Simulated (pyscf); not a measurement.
**Four-centre exchange: O=Cr(=O)(OH)–OH + H₂S -> O=Cr(=O)(OH)–SH + water (H₂O)**

Gas phase, singlet surface, charge 0. Bonds broken: Cr1–O2, S8–H9. Bonds formed: Cr1–S8, O2–H9. Structures and frequencies: ωB97X-D3(BJ)/def2-SVP in PySCF.

Transition state (Å):

```xyz
10

Cr    -0.6597    -0.6882     0.1413
O     -1.0479     1.0025     0.9580
O     -0.6491    -1.4278     1.4789
O     -1.8610    -1.1695    -0.6647
O      0.8390    -1.1867    -0.5657
H     -1.7074     1.0770     1.6626
H      0.9071    -0.8404    -1.4714
S     -0.4683     1.3794    -1.6171
H     -1.0023     1.5725    -0.1045
H     -1.6664     1.0916    -2.1600
```

One imaginary mode, 1102i cm⁻¹; descent along it reached the two sides named, in the forms told below.

```json
[
 {"bond": "Cr1–O2", "change": "breaks", "reactant side (Å)": "1.743", "saddle": "1.917", "product side": "3.4"},
 {"bond": "S8–H9", "change": "breaks", "reactant side (Å)": "1.349", "saddle": "1.616", "product side": "2.7"},
 {"bond": "Cr1–S8", "change": "forms", "reactant side (Å)": "3.6", "saddle": "2.7", "product side": "2.202"},
 {"bond": "O2–H9", "change": "forms", "reactant side (Å)": "2.463", "saddle": "1.207", "product side": "0.965"}
]
```

Electronic energies relative to the separated reactants (eV):

```tsv
level	barrier	reaction energy	reverse barrier
ωB97X-D3(BJ)/def2-TZVP	0.76	-0.21	0.96
PBE/def2-TZVP	0.62	-0.08	0.70
r²SCAN/def2-TZVP	0.65	-0.05	0.71
B3LYP-D3(BJ)/def2-TZVP	0.76	-0.12	0.88
PBE0-D3(BJ)/def2-TZVP	0.68	-0.16	0.83
M06-2X/def2-TZVP	0.82	-0.14	0.96
ωB97M-D3(BJ)/def2-TZVP	0.87	-0.09	0.97
HF/def2-TZVP	1.79	-0.06	1.85
```

With ωB97M-D3(BJ)/def2-TZVP energies and thermal terms (ideal gas, 1 atm, RRHO with modes under 100 cm⁻¹ raised to 100, one conformer, R ln 2 for chiral ones without a mode under 150 cm⁻¹), in eV:

```json
[
 {"T (K)": "298", "ΔH‡": "0.85", "ΔG‡": "1.35", "ΔH": "-0.03", "ΔG": "-0.04"},
 {"T (K)": "600", "ΔH‡": "0.87", "ΔG‡": "1.84", "ΔH": "-0.02", "ΔG": "-0.06"},
 {"T (K)": "900", "ΔH‡": "0.90", "ΔG‡": "2.33", "ΔH": "-0.02", "ΔG": "-0.08"},
 {"T (K)": "1200", "ΔH‡": "0.93", "ΔG‡": "2.80", "ΔH": "-0.03", "ΔG": "-0.10"}
]
```

On the reactant side the descent ends in a complex, 0.30 eV under the separated species and 1.06 eV under the saddle at ωB97X-D3(BJ)/def2-TZVP. One saddle was located; it need not be the lowest between these sides.
